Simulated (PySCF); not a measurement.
# C3H7Cl (2-chloropropane) at 4 levels

Aim: a comparison of 4 runs (HF/STO-3G, HF/def2-SVP, B3LYP/6-31G*) of C3H7Cl (2-chloropropane). 

Program for the calculation: PySCF 2.14.0.

## (1) The system as given

C3H7Cl: 11 atoms, total charge 0, spin state singlet. As SMILES, `CC(C)Cl`. The shape is that of a PBE0-D4/def2-TZVP optimisation.

Bond lengths: C1–C2 1.510 Å, C2–C3 1.510 Å, C2–Cl4 1.804 Å, C1–H5 1.090 Å, C1–H6 1.092 Å, C1–H7 1.094 Å, C2–H8 1.091 Å, C3–H9 1.094 Å, C3–H10 1.092 Å, C3–H11 1.090 Å. Some angles: C1–C2–C3 113.3°, C1–C2–Cl4 109.2°, C3–C2–Cl4 109.2°, C1–C2–H8 110.2°, C3–C2–H8 110.2°, Cl4–C2–H8 104.2°, C2–C1–H5 111.3°, C2–C1–H6 110.6°, C2–C1–H7 109.6°, C2–C3–H9 109.6°.

## (2) Energy and gradient at HF/STO-3G (run 1)

job.py

```python
from pyscf import gto, scf

system = gto.Mole()
system.atom = '''
C       -0.494030       0.970550      -0.693980
C       -0.015960      -0.424850      -0.369000
C        0.644880      -0.530530       0.985040
Cl      -1.413890      -1.562940      -0.438200
H       -0.973170       1.006920      -1.672700
H       -1.210260       1.315480       0.054760
H        0.357330       1.657460      -0.698590
H        0.660070      -0.782640      -1.147440
H        1.520850       0.123950       1.017020
H       -0.044130      -0.221820       1.774050
H        0.968310      -1.551590       1.189050
'''
system.verbose = 3
system.max_memory = 1860
system.charge = 0
system.spin = 0
system.basis = 'sto-3g'
system.build()

mf = scf.RHF(system)
mf.conv_tol = 1e-10
mf.kernel()
if not mf.converged:
    mf = mf.newton().run(mf.mo_coeff, mf.mo_occ)

etot = mf.e_tot
print('Final energy', etot)
grad = mf.nuc_grad_method().kernel()
mf.analyze()
```

Started as:

```bash
OMP_NUM_THREADS=1 python job.py
```

What it wrote:

```text
converged SCF energy = -570.887241304212
Final energy -570.8872413042118
--------------- RHF gradients ---------------
         x                y                z
0 C     0.0074399347    -0.0304301135     0.0044955764
1 C    -0.0067427721     0.0143769725     0.0174258687
2 C    -0.0146313505    -0.0013535322    -0.0280339182
3 Cl     0.0149812465     0.0117766361     0.0003677786
4 H    -0.0022941259     0.0008943467    -0.0037938852
5 H    -0.0037341584     0.0015642878     0.0039556646
6 H     0.0048931391     0.0037908904     0.0001670896
7 H    -0.0024001956    -0.0021016742    -0.0002505636
8 H     0.0048360448     0.0038719964     0.0000828090
9 H    -0.0037485650     0.0015819884     0.0039349044
10 H     0.0014008024    -0.0039717984     0.0016486755
----------------------------------------------
**** MO energy ****
MO #1   energy= -103.659779355498  occ= 2
MO #2   energy= -11.1290221767138  occ= 2
MO #3   energy= -11.0640652711823  occ= 2
MO #4   energy= -11.0639933967902  occ= 2
MO #5   energy= -10.3462122467697  occ= 2
MO #6   energy= -7.79021035238599  occ= 2
MO #7   energy= -7.78482129287322  occ= 2
MO #8   energy= -7.78479127148961  occ= 2
MO #9   energy= -1.09911263191541  occ= 2
MO #10  energy= -0.955455615775896 occ= 2
MO #11  energy= -0.923168003128123 occ= 2
MO #12  energy= -0.764891655219515 occ= 2
MO #13  energy= -0.623648594049396 occ= 2
MO #14  energy= -0.585408631426023 occ= 2
MO #15  energy= -0.564946850778833 occ= 2
MO #16  energy= -0.531471701865569 occ= 2
MO #17  energy= -0.487722398263864 occ= 2
MO #18  energy= -0.484319188300289 occ= 2
MO #19  energy= -0.433517753252664 occ= 2
MO #20  energy= -0.367755639666658 occ= 2
MO #21  energy= -0.367636004668174 occ= 2
MO #22  energy= 0.363578585374273  occ= 0
MO #23  energy= 0.587345152678343  occ= 0
MO #24  energy= 0.6396879382324    occ= 0
MO #25  energy= 0.643563255196829  occ= 0
MO #26  energy= 0.691754570463674  occ= 0
MO #27  energy= 0.71236505349607   occ= 0
MO #28  energy= 0.737795159085618  occ= 0
MO #29  energy= 0.744426433110307  occ= 0
MO #30  energy= 0.760739757298787  occ= 0
MO #31  energy= 0.7702131584022    occ= 0
 ** Mulliken atomic charges  **
charge of    0C =     -0.10095
charge of    1C =      0.06493
charge of    2C =     -0.10095
charge of    3Cl =     -0.18018
charge of    4H =      0.04708
charge of    5H =      0.04496
charge of    6H =      0.04175
charge of    7H =      0.04956
charge of    8H =      0.04175
charge of    9H =      0.04496
charge of   10H =      0.04708
Dipole moment(X, Y, Z, Debye):  1.94626,  1.71407,  0.21217
```

Wall time 2.1 s (1 thread of Intel Xeon at 2.70GHz, shared host); peak memory 0.12 GiB.

## (3) Energy and gradient at HF/def2-SVP (run 2)

job.py

```python
import pyscf.grad
from pyscf import gto, scf

mol = gto.Mole()
mol.atom = '''
C   -0.494030   0.970550  -0.693980
C   -0.015960  -0.424850  -0.369000
C    0.644880  -0.530530   0.985040
Cl  -1.413890  -1.562940  -0.438200
H   -0.973170   1.006920  -1.672700
H   -1.210260   1.315480   0.054760
H    0.357330   1.657460  -0.698590
H    0.660070  -0.782640  -1.147440
H    1.520850   0.123950   1.017020
H   -0.044130  -0.221820   1.774050
H    0.968310  -1.551590   1.189050
'''
mol.charge = 0
mol.verbose = 4
mol.basis = 'def2-svp'
mol.max_memory = 1860
mol.build()

calc0 = scf.RHF(mol)
calc0.conv_tol = 1e-10
calc0.kernel()
if not calc0.converged:
    calc0 = calc0.newton().run(calc0.mo_coeff, calc0.mo_occ)

energy = calc0.e_tot
print('Final energy', energy)
grad = calc0.Gradients().kernel()
calc0.analyze()
```

Started as:

```bash
OMP_NUM_THREADS=1 python job.py
```

What it wrote:

```text
PySCF version 2.14.0

[... 90 lines left out ...]
MO #4   energy= -11.2351775633516  occ= 2
[... 12 lines left out ...]
MO #17  energy= -0.517599776824433 occ= 2
[... 12 lines left out ...]
MO #30  energy= 0.353196605466482  occ= 0
[... 12 lines left out ...]
MO #43  energy= 0.898118654790756  occ= 0
[... 12 lines left out ...]
MO #56  energy= 1.22223662908039   occ= 0
[... 12 lines left out ...]
MO #69  energy= 2.02983035099063   occ= 0
[... 12 lines left out ...]
MO #82  energy= 2.56465851779626   occ= 0
[... 12 lines left out ...]
MO #95  energy= 3.39810378231196   occ= 0
[... 109 lines left out ...]
Dipole moment(X, Y, Z, Debye):  1.71753,  1.47969,  0.15779
```

Wall time 11 s (1 thread of Intel Xeon at 2.70GHz, shared host); peak memory 0.2 GiB.

## (4) Energy and gradient at B3LYP/6-31G(d) (spherical functions) (run 3)

mol.xyz

```xyz
11
C3H7Cl
C     -0.494030     0.970550    -0.693980
C     -0.015960    -0.424850    -0.369000
C      0.644880    -0.530530     0.985040
Cl    -1.413890    -1.562940    -0.438200
H     -0.973170     1.006920    -1.672700
H     -1.210260     1.315480     0.054760
H      0.357330     1.657460    -0.698590
H      0.660070    -0.782640    -1.147440
H      1.520850     0.123950     1.017020
H     -0.044130    -0.221820     1.774050
H      0.968310    -1.551590     1.189050
```

input.py

```python
from pyscf import gto, dft

mol = gto.M(
    atom='mol.xyz',
    charge=0,
    basis='6-31g*',
    max_memory=1860,
    verbose=3,
    spin=0,
)

mf = dft.RKS(mol, xc='b3lyp')
mf.conv_tol = 1e-10
mf.grids.level = 5
mf.kernel()
if not mf.converged:
    mf = mf.newton().run(mf.mo_coeff, mf.mo_occ)

e_final = mf.e_tot
print('E(%s) = %.9f' % ('B3LYP', e_final))
grad = mf.nuc_grad_method().kernel()
mf.analyze()
```

Started as:

```bash
OMP_NUM_THREADS=1 python input.py
```

What it wrote:

```text
converged SCF energy = -578.737422657571
[... 11 lines left out ...]
MO #2   energy= -10.2429314707347  occ= 2
[... 8 lines left out ...]
MO #11  energy= -0.702793325129393 occ= 2
[... 8 lines left out ...]
MO #20  energy= -0.289094737201106 occ= 2
[... 8 lines left out ...]
MO #29  energy= 0.184645393519581  occ= 0
[... 8 lines left out ...]
MO #38  energy= 0.541550785431395  occ= 0
[... 8 lines left out ...]
MO #47  energy= 0.880326787695787  occ= 0
[... 8 lines left out ...]
MO #56  energy= 1.05602587838576   occ= 0
[... 8 lines left out ...]
MO #65  energy= 1.96686366457302   occ= 0
[... 8 lines left out ...]
MO #74  energy= 2.65776805999331   occ= 0
[... 12 lines left out ...]
Dipole moment(X, Y, Z, Debye):  1.68102,  1.46713,  0.17133
```

Run time: 41 s. Hardware: 1 thread of Intel Xeon at 2.70GHz, shared host; peak memory 0.73 GiB.

## (5) Energy and gradient at B3LYP/6-31G(d) (Cartesian functions) (run 4)

calc.py

```python
import pyscf.grad
from pyscf import gto, dft

mol = gto.Mole()
mol.atom = '''
C     -0.494030     0.970550    -0.693980
C     -0.015960    -0.424850    -0.369000
C      0.644880    -0.530530     0.985040
Cl    -1.413890    -1.562940    -0.438200
H     -0.973170     1.006920    -1.672700
H     -1.210260     1.315480     0.054760
H      0.357330     1.657460    -0.698590
H      0.660070    -0.782640    -1.147440
H      1.520850     0.123950     1.017020
H     -0.044130    -0.221820     1.774050
H      0.968310    -1.551590     1.189050
'''
mol.basis = '6-31g*'
mol.verbose = 3
mol.spin = 0
mol.max_memory = 1860
mol.charge = 0
mol.cart = True
mol.build()

ks = dft.RKS(mol, xc='b3lyp')
ks.grids.level = 5
ks.conv_tol = 1e-10
ks.kernel()
if not ks.converged:
    ks = ks.newton().run(ks.mo_coeff, ks.mo_occ)

etot = ks.e_tot
print('E = %.10f Eh' % etot)
grad = ks.Gradients().kernel()
ks.analyze()
```

Started as:

```bash
OMP_NUM_THREADS=1 python calc.py
```

What it wrote:

```text
converged SCF energy = -578.74288164273
[... 15 lines left out ...]
MO #6   energy= -7.2041070449118   occ= 2
[... 8 lines left out ...]
MO #15  energy= -0.431300163934257 occ= 2
[... 8 lines left out ...]
MO #24  energy= 0.130276675930825  occ= 0
[... 8 lines left out ...]
MO #33  energy= 0.441634457258291  occ= 0
[... 8 lines left out ...]
MO #42  energy= 0.69618076356095   occ= 0
[... 8 lines left out ...]
MO #51  energy= 0.916167936281797  occ= 0
[... 8 lines left out ...]
MO #60  energy= 1.52608865417928   occ= 0
[... 8 lines left out ...]
MO #69  energy= 2.24204236545323   occ= 0
[... 8 lines left out ...]
MO #78  energy= 4.45707974610739   occ= 0
[... 12 lines left out ...]
Dipole moment(X, Y, Z, Debye):  1.68201,  1.46827,  0.17167
```

Run time: 39 s. Hardware: 1 thread of Intel Xeon at 2.70GHz, shared host; peak memory 0.77 GiB.

## (6) Overview of the runs

```tsv
run	level	integration grid	Cartesian functions	energy (Eh)	dipole moment (D)	HOMO energy (eV)	LUMO energy (eV)	wall time
1	HF/STO-3G	–	no	-570.887241	2.60	-10.00	9.89	2.1 s
2	HF/def2-SVP	–	no	-576.956463	2.27	-11.48	4.57	11 s
3	B3LYP/6-31G* (spherical functions)	5	no	-578.737423	2.24	-7.86	0.99	41 s
4	B3LYP/6-31G* (Cartesian functions)	5	yes	-578.742882	2.24	-7.86	0.99	39 s
```

## (7) Outcome

| quantity | value |
| --- | --- |
| run 4: total energy | -578.74288 Eh |
| run 4: dipole moment | 2.24 D |
| run 4: HOMO energy | -7.86 eV |
| run 4: LUMO energy | 0.99 eV |
| run 4: HOMO–LUMO gap | 8.85 eV |
| run 4: largest force on an atom | 0.709 eV/Å |

**Reading.** The dipole moment (its size) runs from 2.24 D (B3LYP/6-31G*) to 2.60 D (HF/STO-3G). The two ends differ in method and basis. The HOMO–LUMO gap runs from 8.85 eV (B3LYP/6-31G*) to 19.90 eV (HF/STO-3G). In run 1 the basis is minimal, so the values are rough. All runs together took 93 s, the longest 41 s.
